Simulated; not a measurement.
# A workflow on C3H8O2 (2-methoxyethanol)

Wanted: energy and gradient (singlet C3H8O2, MP2/x2c-SVPall), then energy and forces (doublet [C3H8O2]+, UMP2/x2c-SVPall), then energy and forces (singlet C3H8O2, MP2/x2c-TZVPall) of C3H8O2. 

The results are computed with an electronic-structure code.

### 1 Starting point

C3H8O2: 13 atoms, total charge 0, spin state singlet. As SMILES, `COCCO`. The shape is that of a PBE0-D4/def2-TZVP optimisation. This is one conformer, not always the lowest.

Bond lengths: C1–O2 1.401 Å, O2–C3 1.407 Å, C3–C4 1.507 Å, C4–O5 1.407 Å, C1–H6 1.099 Å, C1–H7 1.090 Å, C1–H8 1.099 Å, C3–H9 1.100 Å, C3–H10 1.101 Å, C4–H11 1.093 Å, C4–H12 1.099 Å, O5–H13 0.963 Å. Some angles: C1–O2–C3 112.9°, O2–C3–C4 107.4°, C3–C4–O5 111.7°, O2–C1–H6 111.4°, O2–C1–H7 107.7°, O2–C1–H8 111.4°, O2–C3–H9 110.1°, O2–C3–H10 110.7°, C4–C3–H9 110.0°, C4–C3–H10 110.5°.

### 2 Energy and gradient at MP2/x2c-SVPall (sfX2C, paw set gaussian, start density atoms) (run 1)

molecule.yaml reads:

```yaml
crystal:
  periodic: [false, false, false]
  atoms:
    - {symbol: C, position_ang: [1.859870, 0.301110, 0.541420]}
    - {symbol: O, position_ang: [0.471410, 0.165640, 0.667320]}
    - {symbol: C, position_ang: [-0.129670, -0.401870, -0.471200]}
    - {symbol: C, position_ang: [-1.621250, -0.366770, -0.257380]}
    - {symbol: O, position_ang: [-2.094040, 0.949470, -0.106230]}
    - {symbol: H, position_ang: [2.347060, -0.673870, 0.403880]}
    - {symbol: H, position_ang: [2.232680, 0.755230, 1.459700]}
    - {symbol: H, position_ang: [2.125030, 0.943970, -0.309000]}
    - {symbol: H, position_ang: [0.135050, 0.179330, -1.367270]}
    - {symbol: H, position_ang: [0.213720, -1.437560, -0.617840]}
    - {symbol: H, position_ang: [-2.126230, -0.795040, -1.126450]}
    - {symbol: H, position_ang: [-1.873050, -0.981630, 0.618320]}
    - {symbol: H, position_ang: [-1.540560, 1.362010, 0.564740]}
basis:
  gaussian: {orbitals: x2c-SVPall.json}
correlation: {method: mp2}
output: {forces: true, orbitals: {seedname: orbitals}}
```

The basis set x2c-SVPall is read from a file made from the Basis Set Exchange's data (not shown).

Started as:

```
$ dft run molecule.yaml --threads 1 --pin off --max-ram 2610MiB --events-out events.jsonl --progress --plain --runs-dir runs
```

Log (excerpt; [...] marks lines left out):

```text
Warning: RAYON_NUM_THREADS=1 ignored (pool sized by the plan → 1); use --threads N
Functional definition: HF
  name "HF"
[...]
1111 factors; integrals over basis functions are off by at most 1.2e-3 eV
[...]
mean field -7290.05741616 eV, -267.9046686656 hartree, gradient 2.6e-6 eV, S^2 0.000000; 0 other end points of the search recorded, 0 dependent functions left out
5 core orbitals not correlated: weight in the atoms' cores, before any rotation towards them, 1.000 or more for the frozen orbitals, at most 0.000 for the correlated occupied ones
reference -7290.05741616 eV, -267.9046686656 hartree; 16, 16 occupied and 89, 89 virtual orbitals, 1111 factors
second order -21.68564835 eV of doubles, -0.00000000 eV of singles
[...]
Total energy: -7311.74306451 eV, -268.7016015433 hartree
Relativity: scalar
Atom 0 at     1.859870     0.301110     0.541420 Å, force    -0.176644    -0.025837    -0.015181 eV/Å
Atom 1 at     0.471410     0.165640     0.667320 Å, force    -0.164290     0.071846     0.117913 eV/Å
Atom 2 at    -0.129670    -0.401870    -0.471200 Å, force     0.035997     0.027677     0.185626 eV/Å
Atom 3 at    -1.621250    -0.366770    -0.257380 Å, force    -0.024578     0.315638     0.122749 eV/Å
Atom 4 at    -2.094040     0.949470    -0.106230 Å, force    -0.142033     0.060131    -0.227474 eV/Å
Atom 5 at     2.347060    -0.673870     0.403880 Å, force     0.125401    -0.178867    -0.035027 eV/Å
Atom 6 at     2.232680     0.755230     1.459700 Å, force     0.093727     0.095914     0.194151 eV/Å
Atom 7 at     2.125030     0.943970    -0.309000 Å, force     0.091306     0.121707    -0.166289 eV/Å
Atom 8 at     0.135050     0.179330    -1.367270 Å, force     0.010275     0.102985    -0.206909 eV/Å
Atom 9 at     0.213720    -1.437560    -0.617840 Å, force     0.076620    -0.226665    -0.077572 eV/Å
Atom 10 at    -2.126230    -0.795040    -1.126450 Å, force    -0.109699    -0.117351    -0.189725 eV/Å
Atom 11 at    -1.873050    -0.981630     0.618320 Å, force     0.010752    -0.188460     0.161378 eV/Å
Atom 12 at    -1.540560     1.362010     0.564740 Å, force     0.173166    -0.058716     0.136361 eV/Å
Dipole moment:     0.457096    -0.192013    -0.031029 e Å
```

Wall time 5.4 s (1 thread of Arm Neoverse V2, shared host); peak memory 0.25 GiB.

### 3 The doublet cation: energy and forces at UMP2/x2c-SVPall (sfX2C, paw set gaussian, start density atoms) (run 2)

run.yaml reads:

```yaml
crystal:
  periodic: [false, false, false]
  atoms:
    - {symbol: C, position_ang: [1.859870, 0.301110, 0.541420]}
    - {symbol: O, position_ang: [0.471410, 0.165640, 0.667320]}
    - {symbol: C, position_ang: [-0.129670, -0.401870, -0.471200]}
    - {symbol: C, position_ang: [-1.621250, -0.366770, -0.257380]}
    - {symbol: O, position_ang: [-2.094040, 0.949470, -0.106230]}
    - {symbol: H, position_ang: [2.347060, -0.673870, 0.403880]}
    - {symbol: H, position_ang: [2.232680, 0.755230, 1.459700]}
    - {symbol: H, position_ang: [2.125030, 0.943970, -0.309000]}
    - {symbol: H, position_ang: [0.135050, 0.179330, -1.367270]}
    - {symbol: H, position_ang: [0.213720, -1.437560, -0.617840]}
    - {symbol: H, position_ang: [-2.126230, -0.795040, -1.126450]}
    - {symbol: H, position_ang: [-1.873050, -0.981630, 0.618320]}
    - {symbol: H, position_ang: [-1.540560, 1.362010, 0.564740]}
basis:
  gaussian: {orbitals: x2c-SVPall.json}
total_charge: 1
magnetization: {spin_polarized: true, initial_magnetization: 1}
correlation: {method: mp2}
output: {forces: true}
```

The basis set x2c-SVPall is read from a file made from the Basis Set Exchange's data (not shown).

Started as:

```
$ dft run run.yaml --threads 1 --pin off --max-ram 2610MiB --events-out events.jsonl --progress --plain --runs-dir runs
```

Log (excerpt; [...] marks lines left out):

```text
Warning: RAYON_NUM_THREADS=1 ignored (pool sized by the plan → 1); use --threads N
[... 2 set-up lines as earlier in the session ...]
[...]
1111 factors; integrals over basis functions are off by at most 1.2e-3 eV
[...]
mean field -7280.84197334 eV, -267.5660073884 hartree, gradient 5.8e-6 eV, S^2 0.762607; 3 other end points of the search recorded, 0 dependent functions left out
5 core orbitals not correlated: weight in the atoms' cores, before any rotation towards them, 1.000 or more for the frozen orbitals, at most 0.000 for the correlated occupied ones
reference -7280.84197334 eV, -267.5660073884 hartree; 16, 15 occupied and 89, 90 virtual orbitals, 1111 factors
second order -20.45939993 eV of doubles, -0.00000000 eV of singles
[...]
Total energy: -7301.30137327 eV, -268.3178764678 hartree
Relativity: scalar
Atom 0 at     1.859870     0.301110     0.541420 Å, force     1.093048     0.661669     1.267102 eV/Å
[...]
Atom 3 at    -1.621250    -0.366770    -0.257380 Å, force    -0.633629     0.455936     0.405467 eV/Å
Atom 4 at    -2.094040     0.949470    -0.106230 Å, force     0.487977    -0.229874    -0.383301 eV/Å
Atom 5 at     2.347060    -0.673870     0.403880 Å, force    -0.263858    -0.349669    -0.209925 eV/Å
Atom 6 at     2.232680     0.755230     1.459700 Å, force    -0.056248     0.057783     0.170044 eV/Å
Atom 7 at     2.125030     0.943970    -0.309000 Å, force    -0.320531     0.015016    -0.347008 eV/Å
Atom 8 at     0.135050     0.179330    -1.367270 Å, force     0.456250     0.268135     0.024060 eV/Å
Atom 9 at     0.213720    -1.437560    -0.617840 Å, force     0.558726    -0.135096     0.185185 eV/Å
Atom 10 at    -2.126230    -0.795040    -1.126450 Å, force     0.025579    -0.172103    -0.173845 eV/Å
Atom 11 at    -1.873050    -0.981630     0.618320 Å, force    -0.001475    -0.228782     0.096233 eV/Å
Atom 12 at    -1.540560     1.362010     0.564740 Å, force    -0.324190     0.241873     0.315886 eV/Å
Dipole moment:     1.298560    -0.335690     0.042315 e Å
```

It took 14 s on 1 thread of Arm Neoverse V2, shared host; peak memory 0.35 GiB.

### 4 Energy and forces at MP2/x2c-TZVPall (sfX2C, paw set gaussian, start density atoms) (run 3)

input.yaml reads:

```yaml
crystal:
  periodic: [false, false, false]
  atoms:
    - {symbol: C, position_ang: [1.859870, 0.301110, 0.541420]}
    - {symbol: O, position_ang: [0.471410, 0.165640, 0.667320]}
    - {symbol: C, position_ang: [-0.129670, -0.401870, -0.471200]}
    - {symbol: C, position_ang: [-1.621250, -0.366770, -0.257380]}
    - {symbol: O, position_ang: [-2.094040, 0.949470, -0.106230]}
    - {symbol: H, position_ang: [2.347060, -0.673870, 0.403880]}
    - {symbol: H, position_ang: [2.232680, 0.755230, 1.459700]}
    - {symbol: H, position_ang: [2.125030, 0.943970, -0.309000]}
    - {symbol: H, position_ang: [0.135050, 0.179330, -1.367270]}
    - {symbol: H, position_ang: [0.213720, -1.437560, -0.617840]}
    - {symbol: H, position_ang: [-2.126230, -0.795040, -1.126450]}
    - {symbol: H, position_ang: [-1.873050, -0.981630, 0.618320]}
    - {symbol: H, position_ang: [-1.540560, 1.362010, 0.564740]}
basis:
  gaussian:
    orbitals: x2c-TZVPall.json
correlation:
  method: mp2
output:
  forces: true
  orbitals: {seedname: orbitals}
```

The basis set x2c-TZVPall is read from a file made from the Basis Set Exchange's data (not shown).

Started as:

```
$ dft run input.yaml --threads 1 --pin off --max-ram 2610MiB --events-out events.jsonl --progress --plain --runs-dir runs
```

Log (excerpt; [...] marks lines left out):

```text
Warning: RAYON_NUM_THREADS=1 ignored (pool sized by the plan → 1); use --threads N
[... 2 set-up lines as earlier in the session ...]
[...]
1415 factors; integrals over basis functions are off by at most 1.2e-3 eV
[...]
mean field -7298.60020273 eV, -268.2186102812 hartree, gradient 1.9e-6 eV, S^2 0.000000; 0 other end points of the search recorded, 0 dependent functions left out
5 core orbitals not correlated: weight in the atoms' cores, before any rotation towards them, 1.000 or more for the frozen orbitals, at most 0.000 for the correlated occupied ones
reference -7298.60020273 eV, -268.2186102812 hartree; 16, 16 occupied and 182, 182 virtual orbitals, 1415 factors
second order -26.62615900 eV of doubles, -0.00000000 eV of singles
[...]
Total energy: -7325.22636172 eV, -269.1971035765 hartree
Relativity: scalar
Atom 0 at     1.859870     0.301110     0.541420 Å, force     0.443666     0.012563    -0.102087 eV/Å
[...]
Atom 3 at    -1.621250    -0.366770    -0.257380 Å, force     0.019397    -0.342953     0.065252 eV/Å
Atom 4 at    -2.094040     0.949470    -0.106230 Å, force    -0.253410     0.211133    -0.170940 eV/Å
Atom 5 at     2.347060    -0.673870     0.403880 Å, force    -0.042074     0.053031     0.001538 eV/Å
Atom 6 at     2.232680     0.755230     1.459700 Å, force    -0.041632    -0.027173    -0.047378 eV/Å
Atom 7 at     2.125030     0.943970    -0.309000 Å, force    -0.029601    -0.041362     0.046023 eV/Å
Atom 8 at     0.135050     0.179330    -1.367270 Å, force    -0.016417    -0.014377     0.044477 eV/Å
Atom 9 at     0.213720    -1.437560    -0.617840 Å, force    -0.011529     0.038268     0.014929 eV/Å
Atom 10 at    -2.126230    -0.795040    -1.126450 Å, force     0.022871     0.045370     0.034174 eV/Å
Atom 11 at    -1.873050    -0.981630     0.618320 Å, force     0.032404     0.047958    -0.049112 eV/Å
Atom 12 at    -1.540560     1.362010     0.564740 Å, force     0.145927     0.043810     0.158865 eV/Å
Dipole moment:     0.448304    -0.202522    -0.030786 e Å
```

Wall time 21 s (1 thread of Arm Neoverse V2, shared host); peak memory 0.56 GiB.

### 5 What came out

| quantity | value |
| --- | --- |
| run 1, MP2/x2c-SVPall: total energy | -268.70160 Eh |
| run 1, MP2/x2c-SVPall: dipole moment (correlated density) | 2.39 D |
| run 1, MP2/x2c-SVPall: HOMO energy (Hartree–Fock orbitals) | -11.82 eV |
| run 1, MP2/x2c-SVPall: LUMO energy (Hartree–Fock orbitals) | 4.78 eV |
| run 1, MP2/x2c-SVPall: HOMO–LUMO gap (Hartree–Fock orbitals) | 16.60 eV |
| run 1, MP2/x2c-SVPall: correlation energy (5 core orbitals frozen) | -796.9 mEh |
| run 1, MP2/x2c-SVPall: largest force on an atom | 0.340 eV/Å |
| doublet cation: total energy | -268.31788 Eh |
| doublet cation: correlation energy (5 core orbitals frozen) | -751.9 mEh |
| doublet cation: ⟨S²⟩ of the reference determinant | 0.763 |
| doublet cation: largest force on an atom | 2.037 eV/Å |
| run 3, MP2/x2c-TZVPall: total energy | -269.19710 Eh |
| run 3, MP2/x2c-TZVPall: dipole moment (correlated density) | 2.37 D |
| run 3, MP2/x2c-TZVPall: HOMO energy (Hartree–Fock orbitals) | -11.83 eV |
| run 3, MP2/x2c-TZVPall: LUMO energy (Hartree–Fock orbitals) | 3.83 eV |
| run 3, MP2/x2c-TZVPall: HOMO–LUMO gap (Hartree–Fock orbitals) | 15.66 eV |
| run 3, MP2/x2c-TZVPall: correlation energy (5 core orbitals frozen) | -978.5 mEh |
| run 3, MP2/x2c-TZVPall: largest force on an atom | 0.491 eV/Å |
| vertical ionisation energy (to the doublet cation) | 10.442 eV |

What this shows: Removing an electron at fixed nuclei costs 10.44 eV (1007 kJ/mol). The largest force (run 3, MP2/x2c-TZVPall) is 0.49 eV/Å: the shape isn't a stationary point for this species at this level. The largest force (run 1, MP2/x2c-SVPall) is 0.34 eV/Å: the shape isn't a stationary point for this species at this level. Mulliken charges (run 3, MP2/x2c-TZVPall) run from -0.49 on O5 to +0.33 on H13.
